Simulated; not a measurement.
Input for the program: U-CCSD(T)/cc-pVTZ on NH2 (SMILES [NH2]), 2S+1 = 2, a point of a bond scan (R = 1.131 Å).

Input:
```yaml
crystal:
  periodic: [false, false, false]
  atoms:
    - {symbol: N, position_ang: [-0.00062152, 0.14186962, 0.00000000]}
    - {symbol: H, position_ang: [-0.88437860, -0.56427012, 0.00000000]}
    - {symbol: H, position_ang: [0.80838769, -0.49301171, 0.00000000]}
basis:
  gaussian:
    orbitals: cc-pVTZ
magnetization: {spin_polarized: true, initial_magnetization: 1}
correlation: {method: ccsd_t, electrons: outside_noble_gas}
scf: {omitted_lower_state_checks: [cluster_reference]}
```

The log:

```
WARN dft: RAYON_NUM_THREADS=1 ignored (pool sized by the plan → 1); use --threads N
Functional definition: HF
these checks for a lower state are left out or cut short: cluster_reference
integrals: 0.03 GiB planned
336 factors; integrals over basis functions are off by at most 7.1e-4 eV
mean field: 0.08 GiB planned
mean field evaluation 1: about -1511.6209 eV, gradient 1.2e1 eV
mean field evaluation 2: about -1511.6213 eV, gradient 1.2e1 eV
mean field evaluation 4: about -1512.2981 eV, gradient 1.4e0 eV
mean field evaluation 8: about -1512.3121 eV, gradient 6.0e-4 eV
mean field -1512.31210001 eV, -55.5764445933 hartree, gradient 2.3e-6 eV, S^2 0.760992; 0 other end points of the search recorded, 0 dependent functions left out
1 core orbitals not correlated
reference -1512.31210001 eV, -55.5764445933 hartree; 4, 3 occupied and 53, 54 virtual orbitals, 336 factors
second order -5.07582077 eV of doubles, -0.00000000 eV of singles
coupled cluster: 0.12 GiB planned
cycle   1  -5.40020328 eV  change   -3.2e-1 eV  update   4.0e-2
cycle   2  -5.54873376 eV  change   -1.5e-1 eV  update   1.5e-2
cycle   3  -5.56525150 eV  change   -1.7e-2 eV  update   5.3e-3
cycle   4  -5.56610513 eV  change   -8.5e-4 eV  update   2.2e-3
cycle   5  -5.56659766 eV  change   -4.9e-4 eV  update   8.2e-4
cycle   6  -5.56672763 eV  change   -1.3e-4 eV  update   2.8e-4
cycle   7  -5.56678138 eV  change   -5.4e-5 eV  update   1.2e-4
cycle   8  -5.56677301 eV  change    8.4e-6 eV  update   4.5e-5
cycle   9  -5.56677210 eV  change    9.2e-7 eV  update   1.6e-5
cycle  10  -5.56677600 eV  change   -3.9e-6 eV  update   5.4e-6
perturbative correction -0.16291183 eV, -0.0059868993 hartree
Total energy: -1518.04178783 eV, -55.7870067372 hartree
Checks for a lower state left out: cluster_reference
```

The calculation finished and met its thresholds.

Cost: very roughly 1.5 core-seconds.
